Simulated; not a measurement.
A run for the program: R-CCSD(T)/aug-cc-pV(D+d)Z on HCl (SMILES Cl) with ghost functions, monomers drawn apart or pushed together. Files ending in .json are basis or fitting sets from the Basis Set Exchange.

Input:
```yaml
crystal:
  periodic: [false, false, false]
  atoms:
    - {symbol: Cl, position_ang: [0.55359150, 0.18615865, -0.62661449]}
    - {symbol: H, position_ang: [0.47257478, 0.34888677, 0.66053861]}
basis:
  gaussian:
    orbitals: aug-cc-pV_D+d_Z.json
    ghost_atoms:
      - {symbol: S, position_ang: [0.29867784, 0.41715669, 2.80133866]}
      - {symbol: H, position_ang: [-0.83249041, -0.30714179, 2.77850618]}
      - {symbol: H, position_ang: [1.06869549, -0.67426378, 2.94468427]}
magnetization: {spin_polarized: false}
correlation: {method: ccsd_t, electrons: outside_noble_gas}
scf: {lower_state_search: off}
```

The log:

```
WARN dft: RAYON_NUM_THREADS=2 ignored (pool sized by the plan → 2); use --threads N
Functional definition: HF
these checks for a lower state are left out or cut short: stability, starts, cluster_reference, orbital_swaps, neighbouring_geometries, increment
integrals: 0.08 GiB planned
740 factors; integrals over basis functions are off by at most 1.0e-3 eV
mean field: 0.14 GiB planned
mean field evaluation 1: about -12519.3978 eV, gradient 1.0e1 eV
mean field evaluation 2: about -12519.3981 eV, gradient 1.0e1 eV
mean field evaluation 4: about -12519.7992 eV, gradient 1.1e0 eV
mean field evaluation 8: about -12519.8065 eV, gradient 1.6e-5 eV
mean field -12519.80646084 eV, -460.0944012064 hartree, gradient 6.0e-7 eV, S^2 0.000000; 0 other end points of the search recorded, 0 dependent functions left out
5 core orbitals not correlated
reference -12519.80646084 eV, -460.0944012064 hartree; 4, 4 occupied and 82, 82 virtual orbitals, 740 factors
second order -4.44424281 eV of doubles, -0.00000000 eV of singles
coupled cluster: 0.27 GiB planned
cycle   1  -4.82246523 eV  change   -3.8e-1 eV  update   3.8e-2
cycle   2  -4.92833522 eV  change   -1.1e-1 eV  update   1.2e-2
cycle   3  -4.93694772 eV  change   -8.6e-3 eV  update   2.9e-3
cycle   4  -4.93675577 eV  change    1.9e-4 eV  update   6.6e-4
cycle   5  -4.93654156 eV  change    2.1e-4 eV  update   1.4e-4
cycle   6  -4.93651356 eV  change    2.8e-5 eV  update   4.6e-5
cycle   7  -4.93651640 eV  change   -2.8e-6 eV  update   1.4e-5
cycle   8  -4.93651776 eV  change   -1.4e-6 eV  update   4.2e-6
perturbative correction -0.12312376 eV, -0.0045247148 hartree
Total energy: -12524.86610236 eV, -460.2803396027 hartree
Checks for a lower state left out: stability, starts, cluster_reference, orbital_swaps, neighbouring_geometries, increment
```

Self-consistency was reached.

Cost: about 4 core-seconds (a rough figure).
